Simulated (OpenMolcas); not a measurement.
# B86PBE/ANO-R2 (DKH8) run of SiH2F2 (SMILES F[SiH2]F), part 2 of 2

OpenMolcas 26.06. Earlier steps stand in the parts before.

## (3) The doublet cation at the same level

Input file coord.xyz:

```xyz
5

F     -1.046560     0.523250     0.981220
Si    -0.010700    -0.001170    -0.111060
F      1.215730    -0.505410     0.773130
H     -0.593670    -1.150140    -0.760570
H      0.435200     1.133470    -0.882720
```

Input file job.input:

```
* F2H2Si Kohn-Sham DFT
&GATEWAY
Coord = coord.xyz
Basis = ANO-R2
Group = NoSym
&SEWARD
Relativistic = R08O02
Expert
&SCF
UHF
Charge = 1
Spin = 2
KSDFT = B86PBE
PrOrbitals = 0
&ALASKA
```

The run is started by

```bash
export MOLCAS_MEM=1860
pymolcas job.input > job.log
```

What it wrote:

```text
--- Start Module: gateway ---

                                              &GATEWAY

                       available to each process: 1.9 GB of memory, 1 thread

++    Symmetry information:
      ---------------------

                    Character Table for C1

                             E
                    a        1  x, y, xy, Rz, z, xz, Ry, yz, Rx, I
--

++    Basis set information:
      ----------------------

      Basis set label: F.ANO-R...4S4P2D1F.

      Electronic valence basis set:
      ------------------
      Associated Effective Charge   9.000000 au
      Associated Actual Charge      9.000000 au
      Nuclear Model: Finite nucleus - Gaussian distribution
        Gaussian exponent, Xi/bohr**(-2):  5.35469E+08

      Shell  nPrim  nBasis  Cartesian Spherical Contaminant
         s      13       4        X
         p       8       4        X
         d       4       2                 X
         f       3       1                 X

      Basis set label: SI.ANO-R...5S4P3D1F.

      Electronic valence basis set:
      ------------------
      Associated Effective Charge  14.000000 au
      Associated Actual Charge     14.000000 au
      Nuclear Model: Finite nucleus - Gaussian distribution
        Gaussian exponent, Xi/bohr**(-2):  4.34677E+08

      Shell  nPrim  nBasis  Cartesian Spherical Contaminant
         s      16       5        X
         p      11       4        X
         d       7       3                 X
         f       5       1                 X

      Basis set label: F.ANO-R...4S4P2D1F.

      Electronic valence basis set:
      ------------------
      Associated Effective Charge   9.000000 au
      Associated Actual Charge      9.000000 au
      Nuclear Model: Finite nucleus - Gaussian distribution
        Gaussian exponent, Xi/bohr**(-2):  5.35469E+08

      Shell  nPrim  nBasis  Cartesian Spherical Contaminant
         s      13       4        X
         p       8       4        X
         d       4       2                 X
         f       3       1                 X

      Basis set label: H.ANO-R...3S2P1D.

      Electronic valence basis set:
      ------------------
      Associated Effective Charge   1.000000 au
      Associated Actual Charge      1.000000 au
      Nuclear Model: Finite nucleus - Gaussian distribution
        Gaussian exponent, Xi/bohr**(-2):  2.12482E+09

      Shell  nPrim  nBasis  Cartesian Spherical Contaminant
         s       7       3        X
         p       4       2        X
         d       2       1                 X
--

++    Molecular structure info:
      -------------------------

                    ************************************************
                    **** Cartesian Coordinates / bohr, angstrom ****
                    ************************************************

     Center  Label                x              y              z                     x              y              z
        1      F1              -1.977712       0.988799       1.854237             -1.046560       0.523250       0.981220
        2      SI2             -0.020220      -0.002211      -0.209873             -0.010700      -0.001170      -0.111060
        3      F3               2.297397      -0.955086       1.461004              1.215730      -0.505410       0.773130
        4      H4              -1.121874      -2.173450      -1.437269             -0.593670      -1.150140      -0.760570
        5      H5               0.822409       2.141948      -1.668099              0.435200       1.133470      -0.882720

                    ***************************************
                    *    InterNuclear Distances / bohr    *
                    ***************************************

               1 F1            2 SI2           3 F3            4 H4            5 H5
    1 F1       0.000000
    2 SI2      3.012379        0.000000
    3 F3       4.712736        3.011835        0.000000
    4 H4       4.643952        2.726613        4.644976        0.000000
    5 H5       4.645135        2.726511        4.643113        4.738794        0.000000

                    *******************************************
                    *    InterNuclear Distances / angstrom    *
                    *******************************************

               1 F1            2 SI2           3 F3            4 H4            5 H5
    1 F1       0.000000
    2 SI2      1.594082        0.000000
    3 F3       2.493872        1.593794        0.000000
    4 H4       2.457473        1.442862        2.458016        0.000000
    5 H5       2.458100        1.442808        2.457029        2.507662        0.000000

                    **************************************
                    *    Valence Bond Angles / degree    *
                    **************************************
                          Atom centers                 Phi
                      4 H4       2 SI2      5 H5       120.69
--

            Nuclear Potential Energy            119.08165741 au

--- Stop Module: gateway /rc=_RC_ALL_IS_WELL_ ---

--- Start Module: seward ---

                                              &SEWARD

                       available to each process: 1.9 GB of memory, 1 thread

[... 1 line left out ...]
 ###    WARNING:  EXPERT option is ON!                                       ###
[... 52 lines left out ...]
      Nuclear repulsion energy =  119.08165741
[... 65 lines left out ...]
++ Convergence information
                               UHF B86PBE     iterations: Energy and convergence statistics
[... 24 lines left out ...]
       Convergence after  18 Iterations
[... 3 lines left out ...]
 *                                             SCF/KS-DFT Program, Final results                                             *
 *                                                       Final Results                                                       *
[... 80 lines left out ...]
      Title: Natural orbitals
[... 42 lines left out ...]
[... 132 lines of this table left out ...]
      133 H5     3d2+      -0.1982   -0.0654    0.0888    0.1889   -0.0668   -0.1055   -0.0468    0.1124   -0.0022   -0.0562

          Orbital           61        62        63        64        65        66        67        68        69        70
          Energy            2.7704    3.7016    1.8995    2.3736    0.9694    2.2015    0.6300    2.0450    4.8552    2.4701
          Occ. No.          0.0000    0.0000    0.0000    0.0000    0.0000    0.0000    0.0000    0.0000    0.0000    0.0000

[... 132 lines of this table left out ...]
      133 H5     3d2+       0.1793   -0.0941   -0.0235   -0.0628   -0.3695    0.0077    0.0092    0.3323   -0.1453   -0.5303

          Orbital           71        72        73        74        75        76        77        78        79        80
          Energy            9.0916    1.8784    9.8410    0.9305    1.3096    7.0440    3.7244    9.7462    6.4964    2.1197
          Occ. No.          0.0000    0.0000    0.0000    0.0000    0.0000    0.0000    0.0000    0.0000    0.0000    0.0000

[... 132 lines of this table left out ...]
      133 H5     3d2+       0.3366    0.0746    0.0364   -0.2049    0.0200    0.2230   -0.0798   -0.1238    0.0075   -0.2124

          Orbital           81        82        83        84        85        86        87        88        89        90
          Energy            2.3818    4.0609    4.5967    4.7324    1.0742    1.8673    5.0813    1.7277    2.5982    5.3877
          Occ. No.          0.0000    0.0000    0.0000    0.0000    0.0000    0.0000    0.0000    0.0000    0.0000    0.0000

[... 132 lines of this table left out ...]
      133 H5     3d2+      -0.2468    0.2539   -0.1515    0.0103    0.1559   -0.0897    0.0906    0.1890   -0.4462   -0.0295

          Orbital           91        92        93        94        95        96        97        98        99       100
          Energy            3.2850    5.5538    0.9443    2.3610    2.2907    5.3001    2.8255    5.0942    1.9252    7.0930
          Occ. No.          0.0000    0.0000    0.0000    0.0000    0.0000    0.0000    0.0000    0.0000    0.0000    0.0000

[... 132 lines of this table left out ...]
      133 H5     3d2+      -0.1423   -0.1635    0.0310   -0.3320    0.2300   -0.0288   -0.1940    0.0522   -0.1119    0.0230

          Orbital          101       102       103       104       105       106       107       108       109       110
          Energy            5.2967    7.4529    5.3132    7.5273    9.6895    2.0306    2.2354    9.2063    1.1799    2.0889
          Occ. No.          0.0000    0.0000    0.0000    0.0000    0.0000    0.0000    0.0000    0.0000    0.0000    0.0000

[... 132 lines of this table left out ...]
      133 H5     3d2+      -0.0012    0.0136    0.0288    0.2238   -0.0393   -0.2917   -0.2656   -0.0817   -0.0658   -0.4443

          Orbital          111       112       113       114       115       116       117       118       119       120
          Energy            1.2676   11.1175    8.6425    4.5765    1.2389    6.2987    8.9978    3.8825    1.5145    5.5070
          Occ. No.          0.0000    0.0000    0.0000    0.0000    0.0000    0.0000    0.0000    0.0000    0.0000    0.0000

[... 132 lines of this table left out ...]
      133 H5     3d2+       0.2351   -0.0211    0.0856   -0.2342    0.2046   -0.1565    0.0076    0.3241   -0.1796    0.0934

          Orbital          121       122       123       124       125       126       127       128       129
          Energy            6.5265    2.4705    1.1380    9.9398    7.5939    5.4695    1.9220    9.6956    9.3017
          Occ. No.          0.0000    0.0000    0.0000    0.0000    0.0000    0.0000    0.0000    0.0000    0.0000

[... 132 lines of this table left out ...]
      133 H5     3d2+      -0.1071    0.4784   -0.0660    0.0151    0.0282    0.0781   -0.2477   -0.0097    0.0368
--

++    Molecular properties:
      ---------------------

      Charge (e):
                      =    1.0000
      Dipole Moment (debye):
      Origin of the operator (angstrom)=    0.0405    0.0043    0.4202
                   X= -4.2782E-01               Y= -4.5223E-02               Z= -4.4359E+00           Total=  4.4567E+00
      Center of Charge (angstrom)
                     X=   -0.04855073               Y=   -0.00515862               Z=   -0.50335867
      Quadrupole Moment (debye*angstrom):
      Origin of the operator (angstrom)=    0.0405    0.0043    0.4202
                  XX= -1.9739E+01              XY=  1.6701E+00              XZ=  3.8292E-01              YY= -1.6835E+01
                  YZ= -1.4826E-01              ZZ= -1.5630E+01
      In traceless form (debye*angstrom)
                  XX= -3.5070E+00              XY=  2.5051E+00              XZ=  5.7437E-01              YY=  8.4957E-01
                  YZ= -2.2240E-01              ZZ=  2.6575E+00
--

--- Stop Module: scf /rc=_RC_ALL_IS_WELL_ ---
--- Module scf spent 40 seconds ---

--- Start Module: alaska ---

                                              &ALASKA

                       available to each process: 1.9 GB of memory, 1 thread

                     Threshold for contributions to the gradient: 1.000E-07

                    ********************************************
                    * Symmetry Adapted Cartesian Displacements *
                    ********************************************

           Irreducible representation : a
           Basis function(s) of irrep: x, y, xy, Rz, z, xz, Ry, yz, Rx, I

 Basis Label        Type   Center Phase
   1   F1           x         1     1
   2   F1           y         1     1
   3   F1           z         1     1
   4   SI2          x         2     1
   5   SI2          y         2     1
   6   SI2          z         2     1
   7   F3           x         3     1
   8   F3           y         3     1
   9   F3           z         3     1
  10   H4           x         4     1
  11   H4           y         4     1
  12   H4           z         4     1
  13   H5           x         5     1
  14   H5           y         5     1
  15   H5           z         5     1

                     No automatic utilization of translational and rotational invariance of the energy is employed.

 DFT contribution computed for a moving grid.

 Conventional ERI gradients!

 **************************************************
 *              Molecular gradients               *
 **************************************************

  Irreducible representation: a
 ------------------------------------------------------------------------------------------
                              X                       Y                       Z
 ------------------------------------------------------------------------------------------
  F1                7.90834990783118E-03   -2.91177620415528E-03    1.22024585905525E-02
  SI2              -7.00529314532328E-03   -7.72290650484952E-04   -7.38064891998818E-02
  F3               -5.55894807727597E-03    3.22675397697747E-03    1.33342904887304E-02
  H4                1.44828521367768E-02    2.72313210321680E-02    2.26829102558881E-02
  H5               -9.82696082186996E-03   -2.67740081545687E-02    2.55868298647224E-02
 ------------------------------------------------------------------------------------------

--- Stop Module: alaska /rc=_RC_ALL_IS_WELL_ ---
--- Module alaska spent 56 seconds ---

.##################.
.# Happy landing! #.
.##################.

    Timing: Wall=120.53 User=113.21 System=7.28
```

Run time: 2 min. Hardware: 1 thread of Arm Neoverse V1, shared host; peak memory 1 GiB.

## (4) Summary of results

What follows sums up all 2 parts.

Level: B86PBE/ANO-R2 (DKH8).

```
                                          quantity          value
                      singlet SiH2F2: total energy  -491.36498 Eh
                     singlet SiH2F2: dipole moment         1.80 D
                       singlet SiH2F2: HOMO energy       -8.58 eV
                       singlet SiH2F2: LUMO energy       -0.69 eV
                     singlet SiH2F2: HOMO–LUMO gap        7.89 eV
          singlet SiH2F2: largest force on an atom     0.977 eV/Å
                      doublet cation: total energy  -490.91117 Eh
doublet cation: HOMO energy (highest over α and β)      -17.19 eV
 doublet cation: LUMO energy (lowest over α and β)      -16.12 eV
                              doublet cation: ⟨S²⟩          0.754
          doublet cation: largest force on an atom     3.813 eV/Å
vertical ionisation energy (to the doublet cation)      12.349 eV
```

The vertical ionisation energy comes to 12.35 eV (285 kcal/mol). The largest force (singlet SiH2F2) is 0.98 eV/Å: the shape isn't a stationary point for this species at this level. The negative HOMO energy of the first species, 8.58 eV, lies 3.77 eV below that difference. Mulliken charges (singlet SiH2F2) run from -0.25 on F1 to +0.66 on Si2.
